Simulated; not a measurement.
The structure below was handed to an optimiser as a first guess. SiCl4 (intended: SMILES Cl[Si](Cl)(Cl)Cl), every atom displaced at random, sigma 0.30 A.

```xyz
5

Cl    -1.2967    -1.1026    -0.9479
Si    -0.0201    -0.1369     0.3688
Cl    -0.8384     2.1080     0.0645
Cl     0.1750    -0.6411     1.8688
Cl     1.9802    -0.2274    -1.3542
```
Charge 0, spin multiplicity 1.

**Question.** Describe the outcome of relaxing it with PBE/def2-TZVP, restricted as run.

**Answer.** After 6 energy evaluations the energy has fallen by 137.6 kcal/mol and the intended bonds are there. Against the start: Newly counted as bonds: Si2–Cl5 (2.64 → 2.04 Å). The end point (Td): minimum.

Final geometry:
```xyz
5

Cl    -1.3937    -1.1657    -0.9265
Si     0.0000     0.0000     0.0000
Cl    -0.6525     1.9317     0.0475
Cl     0.2866    -0.6679     1.9056
Cl     1.7596    -0.0981    -1.0266
```

Bonds are judged by distance (1.2 times the sum of covalent radii, 1.32 for bridging hydrogen, 1.5 where pieces are held stiffly; atoms across a flat four-ring of two O, N, S or halogen bridges, and doubly bridged s-block atoms, are not joined).
